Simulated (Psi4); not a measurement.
# N2 (nitrogen) at r2SCAN/may-cc-pVTZ (sweep point 7)

What is the vertical ionisation energy of N2 (nitrogen) at r2SCAN/may-cc-pVTZ (sweep point 7)? 

Program for the calculation: Psi4 1.11.

## Step 1: The structure to begin with

N2: 2 atoms, total charge 0, spin state singlet. SMILES: `N#N`. Geometry: relaxed at PBE0-D4/def2-TZVP.

Bond lengths: N1–N2 1.090 Å.

## Step 2: A single-point energy at r2SCAN/may-cc-pVTZ (sweep point 7)

File input.in:

```
memory 1600 MB

molecule geom {
  N      0.465500    -0.150300     0.239800
  N     -0.465500     0.150300    -0.239800
  symmetry c1
}

set {
  basis may-cc-pVTZ
  reference rks
  puream true
  scf_type pk
  dft_radial_points 99
  dft_spherical_points 590
}

e = energy('r2scan')
```

The run is started by

```
$ psi4 -i input.in -o input.out -n 1
```

input.out:

```text
[...]
  Running in c1 symmetry.
[...]
  Nuclear repulsion =   23.798341769446306
[...]
  Multiplicity = 1
[...]
  Nalpha       = 7
  Nbeta        = 7
[...]
    Number of basis functions: 68
[...]
   @RKS iter   1:  -109.44238517020021   -4.12930e-01   6.13710e-03 DIIS/ADIIS
[...]
   @RKS iter   6:  -109.50927204146440   -1.93749e-08   1.48767e-07 DIIS
[...]
    Orbital Energies [Eh]
    ---------------------
    Doubly Occupied:
       1A    -14.264290     2A    -14.262788     3A     -1.094844
       4A     -0.522675     5A     -0.443339     6A     -0.443339
       7A     -0.395238
[...]
  @RKS Final Energy:  -109.50927204146440
   => Energetics <=
    Nuclear Repulsion Energy =             23.7983417694463064
    One-Electron Energy =                -194.8785356770216310
    Two-Electron Energy =                  75.2189999928799864
    DFT Exchange-Correlation Energy =     -13.6480781267690556
    Empirical Dispersion Energy =           0.0000000000000000
    VV10 Nonlocal Energy =                  0.0000000000000000
    Total Energy =                       -109.5092720414643992
[...]
 Multipole Moments:
 ------------------------------------------------------------------------------------
     Multipole            Electronic (a.u.)      Nuclear  (a.u.)        Total (a.u.)
 ------------------------------------------------------------------------------------
 L = 1.  Multiply by 2.5417464519 to convert [e a0] to [Debye]
 Dipole X            :          0.0000000            0.0000000            0.0000000
 Dipole Y            :          0.0000000            0.0000000            0.0000000
 Dipole Z            :          0.0000000            0.0000000            0.0000000
 Magnitude           :                                                    0.0000000
[...]
```

Run time: 5.7 s. Hardware: 1 thread of AMD EPYC 9R45 (Zen 5), shared host; peak memory 0.8 GiB.

## Step 3: The doublet cation, same level

File input.dat:

```
memory 1600 MB

molecule molecule1 {
  1 2
  N      0.465500    -0.150300     0.239800
  N     -0.465500     0.150300    -0.239800
  units angstrom
  symmetry c1
}

set reference uks
set puream true
set scf_type pk
set dft_radial_points 99
set dft_spherical_points 590
set maxiter 150

energy('r2scan/may-cc-pVTZ')
```

The run is started by

```
$ psi4 -n 1 input.dat output.dat
```

output.dat:

```text
[...]
  Running in c1 symmetry.
[...]
  Nuclear repulsion =   23.798341769446306
[...]
  Multiplicity = 2
[...]
  Nalpha       = 7
  Nbeta        = 6
[...]
    Number of basis functions: 68
[...]
   @UKS iter   1:  -108.92004135256354    1.09414e-01   3.14771e-03 DIIS/ADIIS
[...]
   @UKS iter   6:  -108.93599423935308   -4.78353e-08   4.47416e-07 DIIS
[...]
   @S^2 Observed:                7.544581248E-01
[...]
    Orbital Energies [Eh]
    ---------------------
    Alpha Occupied:
       1A    -14.754222     2A    -14.752731     3A     -1.538519
       4A     -0.978020     5A     -0.866520     6A     -0.856721
       7A     -0.856721
    Alpha Virtual:
       8A     -0.472005     9A     -0.472005    10A     -0.137912
      11A     -0.096080    12A     -0.096080    13A     -0.090514
      14A     -0.039890    15A     -0.014003    16A     -0.014003
      17A      0.077316    18A      0.142332    19A      0.270518
      20A      0.288729    21A      0.288729    22A      0.404355
      23A      0.404355    24A      0.451975    25A      0.470280
[...]
  @UKS Final Energy:  -108.93599423935308
   => Energetics <=
    Nuclear Repulsion Energy =             23.7983417694463064
    One-Electron Energy =                -188.6681975438858956
    Two-Electron Energy =                  69.1789242014342278
    DFT Exchange-Correlation Energy =     -13.2450626663476996
    Empirical Dispersion Energy =           0.0000000000000000
    VV10 Nonlocal Energy =                  0.0000000000000000
    Total Energy =                       -108.9359942393530787
[...]
 Multipole Moments:
 ------------------------------------------------------------------------------------
     Multipole            Electronic (a.u.)      Nuclear  (a.u.)        Total (a.u.)
 ------------------------------------------------------------------------------------
 L = 1.  Multiply by 2.5417464519 to convert [e a0] to [Debye]
 Dipole X            :         -0.0000000            0.0000000           -0.0000000
 Dipole Y            :         -0.0000000            0.0000000           -0.0000000
 Dipole Z            :          0.0000000            0.0000000            0.0000000
 Magnitude           :                                                    0.0000000
[...]
```

Run time: 8.1 s. Hardware: 1 thread of AMD EPYC 9R45 (Zen 5), shared host; peak memory 0.8 GiB.

## Step 4: Results

Level: r2SCAN/may-cc-pVTZ (sweep point 7).

```
                                          quantity          value
                          singlet N2: total energy  -109.50927 Eh
                         singlet N2: dipole moment         0.00 D
                           singlet N2: HOMO energy      -10.75 eV
                           singlet N2: LUMO energy       -1.57 eV
                         singlet N2: HOMO–LUMO gap        9.19 eV
                      doublet cation: total energy  -108.93599 Eh
doublet cation: HOMO energy (highest over α and β)      -22.98 eV
 doublet cation: LUMO energy (lowest over α and β)      -20.41 eV
                              doublet cation: ⟨S²⟩          0.754
vertical ionisation energy (to the doublet cation)      15.600 eV
```

**Reading.** The vertical ionisation energy comes to 15.60 eV (1505 kJ/mol). −ε(HOMO) before ionisation, 10.75 eV, is 4.84 eV below this ionisation energy.
